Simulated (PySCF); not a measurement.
Gas-phase reaction: 2 B + 6 C2H4 ⇌ 2 BH3 + 3 C4H6 (cyclic)

Computed with PySCF and rigid-rotor harmonic-oscillator thermochemistry at 1 bar. Table values come from the NASA 1993 polynomials. † marks an energy on the PBE0/def2-TZVP geometry and frequencies; other levels use their own. CCSD(T) freezes the core. Open shells (unrestricted): B (multiplicity 2, electronic degeneracy 6); the rest are closed-shell singlets. Spin-orbit splitting is ignored; it lowers the true energy and changes the entropy of B. CCSD(T) isn't extrapolated to the basis-set limit; its ΔH°(298 K) is -758.9 kJ in def2-SVP and -740.7 kJ in def2-TZVPP. The harmonic model lacks anharmonicity and excited electronic states, which grow with temperature; levels with a mode under 35 cm⁻¹ are left out. The table's entry may be an old estimate for BH3, C4H6 (cyclic) (not checked at source).

```tsv
level	ΔH°(298 K), kJ	minus table	ΔG°(1600 K), kJ
table	-751.5	-	-9.0
BLYP/def2-TZVP†	-683.8	67.7	46.6
CCSD(T)/def2-SVP†	-758.9	-7.4	-28.4
PBE/def2-SVP	-907.9	-156.4	-178.7
PBE/def2-TZVP†	-842.6	-91.1	-112.1
ωB97M-V/def2-TZVP†	-814.4	-62.9	-83.9
ωB97X-V/def2-TZVP†	-843.1	-91.6	-112.6
```
